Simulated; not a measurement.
Consider the hydrogenolysis of a C–C bond: `CCP(C)C` + H₂ → `CP(C)C` + CH₄.

Program: an electronic-structure code. Geometries: PBE0-D4/def2-TZVP. ΔE: electronic, gas phase. CCSD(T)/CBS is the MP2 limit (def2-TZVPP, def2-QZVPP) plus CCSD(T) − MP2 in def2-TZVPP, frozen cores. This one scheme is used for every species. Functionals use def2-TZVPP. One conformer a species, not always the lowest.

```json
{"level": "CAM-B3LYP", "ΔE (kcal/mol)": "-20.0"}
{"level": "MP2/def2-SVP", "ΔE (kcal/mol)": "-16.5"}
```

(1) What does CCSD(T)/CBS give? (An estimate is asked.)

(2) What do rigid-rotor, harmonic-oscillator terms from PBE0-D4/def2-TZVP frequencies (298.15 K, 1 bar) make of the CCSD(T)/CBS value? (An estimate is asked.)

Largest T1 diagnostic among the species: 0.010.

Results:

(1) The calculation gave: -17.1 kcal/mol. The listed levels differ from it by -2.9, 0.6 kcal/mol.

(2) The calculation gave: ΔZPE = +3.7 kcal/mol, ΔH = -13.9 kcal/mol, ΔS = 15 J/(mol·K), ΔG = -15.0 kcal/mol.

Leaving LDA and LC-ωPBE aside and taking each functional with its dispersion term where it has one, the values, not all of them listed here, spread over 3.7 kcal/mol, from B97M-V to revPBE-D4. LDA lies +2.4 kcal/mol from PBE without D4. In def2-TZVPP, CCSD(T) changes the Hartree–Fock value by +5.0 kcal/mol (the triples alone add +1.0 kcal/mol) and MP2 changes it by +5.9 kcal/mol. The D4 term adds +2.4 kcal/mol with B3LYP and +1.4 kcal/mol with PBE0; it sums over pairs of atoms, weighted by their polarisabilities, and B3LYP, whose exchange is more repulsive, gets the larger term.

B3LYP here is the variant with VWN-RPA as its local correlation; programs differ in this.

CCSD(T)/CBS has its own doubt, a few kJ/mol and more with outer-core shells, so smaller differences from it don't rank the levels.

Wall times of runs on species here (2 to 16 atoms): revPBE-D4/def2-TZVPP single point (4 runs), 0.1 to 2.6 s each; CCSD(T)/def2-SVP single point (4 runs), 0.1 to 10 s each; PBE0-D4/def2-TZVP relaxation (4 runs), 0.15 to 25 s each; PBE0-D4/def2-TZVP vibrational analysis (4 runs), 0.15 s to 4.2 min each. They ran on 2 to 4 threads of Arm Neoverse V1 or Arm Neoverse V2 (where recorded). Some hosts were shared, and the program was a development build.
